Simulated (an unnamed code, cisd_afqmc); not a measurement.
System: C$_{2}$H$_{2}$N, charge 0, doublet. C2H2N (SMILES [CH2]C#N, doublet).
B3LYP-D3(BJ)/def2-TZVP minimum from the unnamed code:
```xyz
5

C     -0.0090    -0.1659    -1.1772
C      0.0014     0.0261     0.1854
N      0.0103     0.1888     1.3399
H      0.9204    -0.2159    -1.7250
H     -0.9467    -0.2673    -1.7035
```
Charge 0, spin multiplicity 2.

Atomisation energy term by term, kcal/mol (programs: unnamed code, cisd_afqmc). Open shells are spin-unrestricted; no spin-orbit coupling. Cores are frozen in correlated methods. Rows without X2C or -DK are non-relativistic. The Monte Carlo rows (phaseless AFQMC, CISD trial, step 0.005/hartree) carry one-sigma bars that omit the constraint's bias. Outlying blocks are dropped, and bars are widened where a walk drifts. Over all cases where full CI ran beside it in this data, AFQMC minus full CI had a median of +0.1 mEh and passed +0.4 mEh in a tenth of the cases. CBS(X,Y): correlation extrapolated as X^-3, Hartree-Fock from the larger set (Q,5: extrapolated as (X+1)exp(-9√X)). A bracket is a step between two methods taken in the basis named. 'core' is core correlation in cc-pwCVTZ, 'X2C' scalar relativity in cc-pVTZ-DK, both at CCSD(T). For partners of very few electrons the exact lower level stands in for a higher one. The UHF reference of C2H2N ([CH2]C#N, doublet) is spin-contaminated (<S^2> up to 0.19 over the pure value in the sets run).

| term | basis | kcal/mol |
|---|---|---|
| Hartree-Fock | CBS(cc-pVQZ,cc-pV5Z) | 358.31 |
| CCSD correlation | CBS(cc-pVQZ,cc-pV5Z) | 138.84 |
| (T) | CBS(cc-pVQZ,cc-pV5Z) | 11.87 |
| CCSDT(Q) - CCSD(T) | cc-pVDZ | 1.18 |
| core correlation | cc-pwCVTZ | 2.76 |
| scalar relativity | X2C, cc-pVTZ-DK | -0.40 |
| minus zero-point energy | B3LYP-D3(BJ)/def2-TZVP, harmonic | -19.47 |
| sum: D0 |  | 493.1 |

The step beyond CCSD(T) by other levels: AFQMC/CISD in cc-pVDZ 0.80 ± 0.26 kcal/mol.
